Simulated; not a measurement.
A series of barriers

Hydrogen shift through a shuttle: in every member these bonds form or tighten: F–H, H–O; these break or loosen: F–H, H–O. Only the spectator groups change.

Gas-phase electronic energies, without zero-point energy, by CCSD(T) at an estimated basis limit (MP2 extrapolated from triple and quadruple zeta, plus CCSD(T) − MP2 in triple zeta); the program, def2-TZVPP and QZVPP, frozen cores, on PBE0-D4/def2-TZVP structures. Extrapolation: Hartree–Fock as exp(−7.88 √X), correlation as X^−2.97. All energies, in kJ/mol, count from the separated reactants, without counterpoise correction; the start and end structures are the complexes reached by relaxing down from the saddle, and deeper ones may exist. Brackets give SMILES, or, where every atom is bracketed, only which atoms are joined. Steps whose reference was doubtful or whose search ended elsewhere are left out.

| reactants | products | start structure | saddle | end structure | saddle by PBE0-D4/TZ |
| --- | --- | --- | --- | --- | --- |
| CH₂O₂ ([O][CH][OH]) + HF | CH₂O₂ ([O][CH][OH]) + HF | -45.6 | -0.5 | -45.6 | -21.1 |
| CH₂O₃ ([O][C]([OH])[OH]) + HF | CH₂O₃ ([O][C]([OH])[OH]) + HF | -48.3 | ? | -43.2 | -25.6 |
| CH₃NO₂ ([NH2][C]([O])[OH]) + HF | CH₃NO₂ ([NH2][C]([O])[OH]) + HF | -55.2 | -20.7 | -55.2 | -41.4 |
| C₂H₄O₂ (CC(=O)O) + HF | C₂H₄O₂ (CC(=O)O) + HF | -48.9 | -9.2 | -48.9 | -30.4 |

Problem. What is the height of the saddle for CH₂O₃ ([O][C]([OH])[OH]) + HF? (An estimate is asked for; the value comes from the calculation.)

Solution. Computed: -3.8 kJ/mol relative to the separated reactants, between the members at -9.2 and -0.5; above its start structure the barrier is -3.8 − (-48.3) ≈ 44.5 kJ/mol.

Problem. How do the PBE0-D4 saddles lie against the coupled-cluster estimate?

Solution. All lower, by 20.6 to 21.8 kJ/mol.

The T1 diagnostic stays at or below 0.017.

For scale, one of the runs: CCSD(T)/def2-TZVPP, 225 basis functions, launched by `dft run in.yaml --threads 4 --pin off --events-out ev --progress --plain --max-ram 9574MiB`. The run took 2.1 min on 4 CPU threads of an Arm Neoverse V1 (shared host), with 4.1 GiB of host memory at its peak.
